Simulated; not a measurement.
Results of r²SCAN-D4 (PAW) for antiferromagnetic (type II) rock-salt MnS.

Run with plane-wave cutoff 560 eV, 10×10×10 k mesh, Fermi–Dirac smearing 0.01 eV, spin-polarised with opposed moments, scalar-relativistic PAW data made under PBE.

The volume is varied about its equilibrium value.

Shape and atoms are relaxed at each volume.

```csv
V (Å³/atom),P (GPa),direct gap at Γ (eV),smallest gap on the k mesh (eV)
16.329,3.79,3.446,1.500
16.669,1.80,3.460,1.577
17.009,-0.01,3.474,1.653
17.349,-1.65,3.486,1.724
17.690,-3.14,3.497,1.792
```

The fundamental gap (1.65 eV at the equilibrium volume, with added k points) lies elsewhere than Γ–Γ.

Note: the bulk modulus comes from volumes at which shape and atoms were relaxed.
